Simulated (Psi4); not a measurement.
# USVWN5/cc-pVTZ run of PH2 (SMILES [PH2]), part 2 of 2

Psi4 1.11. The steps go on from the part before.

## Step 3: The distorted shape, same level

File job.inp:

```
memory 2200 mb

molecule {
  0 2
  P      1.019026    -1.942362     0.355960
  H      0.114640     1.051490     0.176750
  H     -0.147074    -2.375112    -0.337220
  symmetry c1
  no_reorient
  no_com
}

set {
  basis                cc-pVTZ
  reference            uks
  puream               true
  e_convergence        1e-09
  d_convergence        1e-08
  scf_type             pk
  dft_radial_points    99
  dft_spherical_points 590
  maxiter              100
}

result, w = gradient("scf", dft_functional={"name": "SVWN5", "x_functionals": {"LDA_X": {}}, "c_functionals": {"LDA_C_VWN": {}}}, return_wfn=True)
oeprop(w, "MULLIKEN_CHARGES", "QUADRUPOLE", "WIBERG_LOWDIN_INDICES")
```

Started as:

```
$ psi4 -i job.inp -o job.out -n 1
```

job.out:

```text
Psi4 1.11 release

gradient() will perform analytic gradient computation.

   => Loading Basis Set <=

    Name: CC-PVTZ
    Role: ORBITAL
    Keyword: BASIS

         ---------------------------------------------------------
                                   SCF
                              UKS Reference
                        1 Threads,   2098 MiB Core
         ---------------------------------------------------------

  ==> Geometry <==

    Molecular point group: c1
    Full point group: C1

    Geometry (in Angstrom), charge = 0, multiplicity = 2:

       Center              X                  Y                   Z               Mass
    ------------   -----------------  -----------------  -----------------  -----------------
         P            1.019026000000    -1.942362000000     0.355960000000    30.973761998420
         H            0.114640000000     1.051490000000     0.176750000000     1.007825032230
         H           -0.147074000000    -2.375112000000    -0.337220000000     1.007825032230

  Running in c1 symmetry.

  Rotational constants: A =      7.16994  B =      0.10698  C =      0.10541 [cm^-1]
  Rotational constants: A = 214949.31503  B =   3207.23557  C =   3160.08429 [MHz]
  Nuclear repulsion =    8.260673020717315

  Charge       = 0
  Multiplicity = 2
  Electrons    = 17
  Nalpha       = 9
  Nbeta        = 8

  ==> Algorithm <==

  SCF Algorithm Type is PK.
  DIIS enabled.
  MOM disabled.
  Fractional occupation disabled.
  Guess Type is SAD.
  Energy threshold   = 1.00e-09
  Density threshold  = 1.00e-08
  Integral threshold = 1.00e-12

  ==> Primary Basis <==

  Basis Set: CC-PVTZ
    Blend: CC-PVTZ
    Number of shells: 24
    Number of basis functions: 62
    Number of Cartesian functions: 69
    Spherical Harmonics?: true
    Max angular momentum: 3

  ==> DFT Potential <==

   => LibXC <=

    Version 7.1.2

   => Composite Functional: SVWN5 <=

    Slater exchange
    Vosko, Wilk & Nusair (VWN5)

    Deriv               =              1
    GGA                 =          FALSE
    Meta                =          FALSE

    Exchange Hybrid     =          FALSE
    MP2 Hybrid          =          FALSE

   => Exchange Functionals <=

    1.0000         XC_LDA_X

   => Correlation Functionals <=

    1.0000     XC_LDA_C_VWN

   => LibXC Density Thresholds  <==

    XC_LDA_C_VWN:  1.00E-15
    XC_LDA_X:  1.00E-15

   => Molecular Quadrature <=

    Radial Scheme          =       TREUTLER
    Pruning Scheme         =           NONE
    Nuclear Scheme         =       TREUTLER

    Blocking Scheme        =         OCTREE
    BS radius alpha        =              1
    Pruning alpha          =              1
    Radial Points          =             99
    Spherical Points       =            590
    Total Points           =         168076
    Total Blocks           =           1278
    Max Points             =            256
    Max Functions          =             62
    Weights Tolerance      =       1.00E-15

  ==> Integral Setup <==

  Using in-core PK algorithm.
   Calculation information:
      Number of atoms:                   3
      Number of AO shells:              24
      Number of primitives:             76
      Number of atomic orbitals:        69
      Number of basis functions:        62

      Integral cutoff                 1.00e-12
      Number of threads:                 1

  Performing in-core PK
  Using 3816162 doubles for integral storage.
  We computed 43861 shell quartets total.
  Whereas there are 45150 unique shell quartets.

  ==> DiskJK: Disk-Based J/K Matrices <==

    J tasked:                  Yes
    K tasked:                   No
    wK tasked:                  No
    Memory [MiB]:             1507
    Schwarz Cutoff:          1E-12

  Cached 100.0% of DFT collocation blocks in 0.065 [GiB].

  Minimum eigenvalue in the overlap matrix is 4.5230301451E-03.
  Reciprocal condition number of the overlap matrix is 1.1495521903E-03.
    Using symmetric orthogonalization.

  ==> Pre-Iterations <==

  SCF Guess: Superposition of Atomic Densities via on-the-fly atomic UHF (no occupation information).

   -------------------------
    Irrep   Nso     Nmo
   -------------------------
     A         62      62
   -------------------------
    Total      62      62
   -------------------------

  ==> Iterations <==

                        Total Energy        Delta E     RMS |[F,P]|

   @UKS iter SAD:  -340.77037997614582   -3.40770e+02   0.00000e+00
   @UKS iter   1:  -340.83854573453789   -6.81658e-02   7.88475e-03 ADIIS/DIIS
   @UKS iter   2:  -340.46373714537424    3.74809e-01   1.14015e-02 ADIIS/DIIS
   @UKS iter   3:  -341.06953327422690   -6.05796e-01   1.37820e-03 ADIIS/DIIS
   @UKS iter   4:  -340.94958452017852    1.19949e-01   4.32623e-03 ADIIS/DIIS
   @UKS iter   5:  -341.07923073482641   -1.29646e-01   8.68375e-04 ADIIS/DIIS
   @UKS iter   6:  -341.08636978067665   -7.13905e-03   3.37397e-04 ADIIS/DIIS
   @UKS iter   7:  -341.09093109816399   -4.56132e-03   3.41080e-04 ADIIS/DIIS
   @UKS iter   8:  -341.09300908075892   -2.07798e-03   1.30588e-04 ADIIS/DIIS
   @UKS iter   9:  -341.09324537649167   -2.36296e-04   3.67027e-05 DIIS
   @UKS iter  10:  -341.09325830837969   -1.29319e-05   6.55928e-06 DIIS
   @UKS iter  11:  -341.09325848196863   -1.73589e-07   9.86905e-07 DIIS
   @UKS iter  12:  -341.09325849351467   -1.15460e-08   3.92805e-07 DIIS
   @UKS iter  13:  -341.09325849488647   -1.37180e-09   6.76981e-08 DIIS
   @UKS iter  14:  -341.09325849495866   -7.21911e-11   1.26447e-08 DIIS
   @UKS iter  15:  -341.09325849496020   -1.53477e-12   8.96309e-10 DIIS
  Energy and wave function converged.

  ==> Post-Iterations <==

   Electrons on quadrature grid:
      Nalpha   =    8.9999999986 ; deviation = -1.370e-09
      Nbeta    =    7.9999999955 ; deviation = -4.497e-09
      Ntotal   =   16.9999999941 ; deviation = -5.867e-09

   @Spin Contamination Metric:   7.668574129E-01
   @S^2 Expected:                7.500000000E-01
   @S^2 Observed:                1.516857413E+00
   @S   Expected:                5.000000000E-01
   @S   Observed:                5.000000000E-01

    Orbital Energies [Eh]
    ---------------------

    Alpha Occupied:

       1A    -76.061585     2A     -6.315843     3A     -4.568129
       4A     -4.567849     5A     -4.561246     6A     -0.569287
       7A     -0.318977     8A     -0.232525     9A     -0.228316

    Alpha Virtual:

      10A     -0.139979    11A     -0.005398    12A      0.132577
      13A      0.205010    14A      0.205182    15A      0.214193
      16A      0.217487    17A      0.224482    18A      0.226396
      19A      0.250074    20A      0.326493    21A      0.347757
      22A      0.496782    23A      0.627851    24A      0.631634
      25A      0.685883    26A      0.747421    27A      0.785085
      28A      1.008484    29A      1.143437    30A      1.146567
      31A      1.148985    32A      1.185734    33A      1.236611
      34A      1.236844    35A      1.238934    36A      1.250705
      37A      1.383757    38A      1.494222    39A      1.498273
      40A      1.537476    41A      1.777276    42A      1.802867
      43A      2.015673    44A      2.312933    45A      2.382521
      46A      3.141493    47A      3.184862    48A      3.185462
      49A      3.216226    50A      3.216306    51A      3.216859
      52A      3.218732    53A      3.251447    54A      3.474490
      55A      3.475869    56A      3.628955    57A      3.630683
      58A      3.728508    59A      3.844613    60A      3.854642
      61A      3.972232    62A      4.800144

    Beta Occupied:

       1A    -76.054274     2A     -6.306733     3A     -4.555364
       4A     -4.554560     5A     -4.554118     6A     -0.523324
       7A     -0.295484     8A     -0.264105

    Beta Virtual:

       9A     -0.165319    10A     -0.162247    11A      0.012905
      12A      0.147501    13A      0.227860    14A      0.241210
      15A      0.244483    16A      0.262366    17A      0.263226
      18A      0.274974    19A      0.281490    20A      0.281945
      21A      0.365945    22A      0.508519    23A      0.541569
      24A      0.559177    25A      0.642336    26A      0.766880
      27A      0.789010    28A      1.031379    29A      1.186018
      30A      1.186766    31A      1.214637    32A      1.245433
      33A      1.293921    34A      1.293945    35A      1.319388
      36A      1.326408    37A      1.406639    38A      1.537348
      39A      1.537681    40A      1.569858    41A      1.826422
      42A      1.847578    43A      2.035399    44A      2.138189
      45A      2.387571    46A      3.073988    47A      3.080212
      48A      3.080349    49A      3.081610    50A      3.084484
      51A      3.191264    52A      3.192338    53A      3.202243
      54A      3.453771    55A      3.459482    56A      3.469044
      57A      3.483964    58A      3.585766    59A      3.849240
      60A      3.855031    61A      3.974582    62A      4.808939

    Final Occupation by Irrep:
              A
    DOCC [     8 ]
    SOCC [     1 ]
    NA   [     9 ]
    NB   [     8 ]

  @UKS Final Energy:  -341.09325849496020

   => Energetics <=

    Nuclear Repulsion Energy =              8.2606730207173147
    One-Electron Energy =                -488.9161148848670564
    Two-Electron Energy =                 162.0462058343038620
    DFT Exchange-Correlation Energy =     -22.4840224651143501
    Empirical Dispersion Energy =           0.0000000000000000
    VV10 Nonlocal Energy =                  0.0000000000000000
    Total Energy =                       -341.0932584949601960

  UHF NO Occupations:
  HONO-2 :    7  A 1.9989628
  HONO-1 :    8  A 1.4858611
  HONO-0 :    9  A 1.0000000
  LUNO+0 :   10  A 0.5141389
  LUNO+1 :   11  A 0.0010372
  LUNO+2 :   12  A 0.0004208
  LUNO+3 :   13  A 0.0000008

Computation Completed

Properties will be evaluated at   0.000000,   0.000000,   0.000000 [a0]

Properties computed using the SCF density matrix

 Multipole Moments:

 ------------------------------------------------------------------------------------
     Multipole            Electronic (a.u.)      Nuclear  (a.u.)        Total (a.u.)
 ------------------------------------------------------------------------------------

 L = 1.  Multiply by 2.5417464519 to convert [e a0] to [Debye]
 Dipole X            :        -28.9612646           28.8239094           -0.1373552
 Dipole Y            :         57.3728059          -57.5592663           -0.1864604
 Dipole Z            :         -9.8829934            9.7867593           -0.0962341
 Magnitude           :                                                    0.2507886

 ------------------------------------------------------------------------------------

	total time  =          4 seconds =       0.07 minutes

         ------------------------------------------------------------
                                   SCF GRAD
         ------------------------------------------------------------

  ==> Geometry <==

    Molecular point group: c1
    Full point group: C1

    Geometry (in Angstrom), charge = 0, multiplicity = 2:

       Center              X                  Y                   Z               Mass
    ------------   -----------------  -----------------  -----------------  -----------------
         P            1.019026000000    -1.942362000000     0.355960000000    30.973761998420
         H            0.114640000000     1.051490000000     0.176750000000     1.007825032230
         H           -0.147074000000    -2.375112000000    -0.337220000000     1.007825032230

  Nuclear repulsion =    8.260673020717315

  ==> Basis Set <==

  Basis Set: CC-PVTZ
    Blend: CC-PVTZ
    Number of shells: 24
    Number of basis functions: 62
    Number of Cartesian functions: 69
    Spherical Harmonics?: true
    Max angular momentum: 3

  ==> DirectJKGrad: Integral-Direct SCF Gradients <==

    Gradient:                    1
    J tasked:                  Yes
    K tasked:                   No
    wK tasked:                  No
    Integrals threads:           1
    Schwarz Cutoff:          1E-12

  ==> DFT Potential <==

   => LibXC <=

    Version 7.1.2

   => Composite Functional: SVWN5 <=

    Slater exchange
    Vosko, Wilk & Nusair (VWN5)

    Deriv               =              1
    GGA                 =          FALSE
    Meta                =          FALSE

    Exchange Hybrid     =          FALSE
    MP2 Hybrid          =          FALSE

   => Exchange Functionals <=

    1.0000         XC_LDA_X

   => Correlation Functionals <=

    1.0000     XC_LDA_C_VWN

   => LibXC Density Thresholds  <==

    XC_LDA_C_VWN:  1.00E-15
    XC_LDA_X:  1.00E-15

   => Molecular Quadrature <=

    Radial Scheme          =       TREUTLER
    Pruning Scheme         =           NONE
    Nuclear Scheme         =       TREUTLER

    Blocking Scheme        =         OCTREE
    BS radius alpha        =              1
    Pruning alpha          =              1
    Radial Points          =             99
    Spherical Points       =            590
    Total Points           =         168076
    Total Blocks           =           1278
    Max Points             =            256
    Max Functions          =             62
    Weights Tolerance      =       1.00E-15

  -Total Gradient:
     Atom            X                  Y                   Z
    ------   -----------------  -----------------  -----------------
       1       -0.003738657821    -0.012913044776    -0.003463072139
       2       -0.003067821481     0.011187636027    -0.000496819632
       3        0.006806420918     0.001725420928     0.003959860707

	total time  =          1 seconds =       0.02 minutes

Properties will be evaluated at   0.000000,   0.000000,   0.000000 [a0]
OEProp: No title given, name of density matrix used for the following properties is 'SCF alpha density'

 Multipole Moments:

 ------------------------------------------------------------------------------------
     Multipole            Electronic (a.u.)      Nuclear  (a.u.)        Total (a.u.)
 ------------------------------------------------------------------------------------

 L = 1.  Multiply by 2.5417464519 to convert [e a0] to [Debye]
 Dipole X            :        -28.9612646           28.8239094           -0.1373552
 Dipole Y            :         57.3728059          -57.5592663           -0.1864604
 Dipole Z            :         -9.8829934            9.7867593           -0.0962341
 Magnitude           :                                                    0.2507886

 L = 2.  Multiply by 1.3450342976 to convert [e a0^2] to [Debye ang]
 Quadrupole XX       :        -67.8508866           55.7478321          -12.1030545
 Quadrupole XY       :        104.6698997         -104.3461595            0.3237402
 Quadrupole XZ       :        -19.8028067           19.6795895           -0.1232171
 Quadrupole YY       :       -236.6587382          226.1853195          -10.4734187
 Quadrupole YZ       :         33.8360542          -33.5118063            0.3242478
 Quadrupole ZZ       :        -19.1562764            7.3048656          -11.8514107
 Traceless XX        :         40.0377471          -40.6648403           -0.6270932
 Traceless YY        :       -128.7701045          129.7726471            1.0025426
 Traceless ZZ        :         88.7323573          -89.1078067           -0.3754494

 ------------------------------------------------------------------------------------
  Mulliken Charges: (a.u.)
   Center  Symbol    Alpha    Beta     Spin     Total
       1     P     8.48151  6.56858  1.91293 -0.05009
       2     H     0.07193  0.94444 -0.87251 -0.01637
       3     H     0.44656  0.48697 -0.04042  0.06647

   Total alpha =  9.00000, Total beta =  8.00000, Total charge =  0.00000

  Wiberg Bond Indices using Orthogonal Lowdin Orbitals:

  Total Bond Index:
  Irrep: 1 Size: 3 x 3

                 1                   2                   3

    1     0.00000000000000     0.26641563090546     1.29230338333843
    2     0.26641563090546     0.00000000000000     0.00819945672047
    3     1.29230338333843     0.00819945672047     0.00000000000000

  Alpha Contribution:
  Irrep: 1 Size: 3 x 3

                 1                   2                   3

    1     0.00000000000000     0.14293317395769     0.70652258476196
    2     0.14293317395769     0.00000000000000     0.00504875916431
    3     0.70652258476196     0.00504875916431     0.00000000000000

  Beta Contribution:
  Irrep: 1 Size: 3 x 3

                 1                   2                   3

    1     0.00000000000000     0.12348245694777     0.58578079857647
    2     0.12348245694777     0.00000000000000     0.00315069755616
    3     0.58578079857647     0.00315069755616     0.00000000000000

  Atomic Valences:

 #  #
 Irrep: 1
      1:    1.558719014243890
      2:    0.274615087625930
      3:    1.300502840058897

    Psi4 run time: 0:00:05.72
```

Run time: 6.6 s. Hardware: 1 thread of AMD EPYC 9R45 (Zen 5), shared host; peak memory 0.49 GiB.

## Step 4: What came out

The summary covers parts 1 to 2.

At USVWN5/cc-pVTZ:

```
                                                         quantity          value
                                        first shape: total energy  -341.22650 Eh
                                       first shape: dipole moment         0.69 D
                  first shape: HOMO energy (highest over α and β)       -5.95 eV
                   first shape: LUMO energy (lowest over α and β)       -4.61 eV
                                                first shape: ⟨S²⟩          0.752
                            first shape: largest force on an atom     0.466 eV/Å
                                    distorted shape: total energy  -341.09326 Eh
                                   distorted shape: dipole moment         0.64 D
              distorted shape: HOMO energy (highest over α and β)       -6.21 eV
               distorted shape: LUMO energy (lowest over α and β)       -4.50 eV
                                            distorted shape: ⟨S²⟩          1.517
                        distorted shape: largest force on an atom     0.714 eV/Å
energy change with the P1–H2 bond stretched from 1.424 to 3.133 Å       3.626 eV
```

What this shows: With the P1–H2 bond stretched from 1.424 to 3.133 Å the energy rises by 3.63 eV (350 kJ/mol). The first shape isn't relaxed at this level, so the change isn't measured from a minimum. The largest force (first shape) is 0.47 eV/Å: the shape isn't a stationary point for this species at this level. ⟨S²⟩ (distorted shape) is 1.52 where a pure doublet has 0.75: the reference is spin-contaminated.
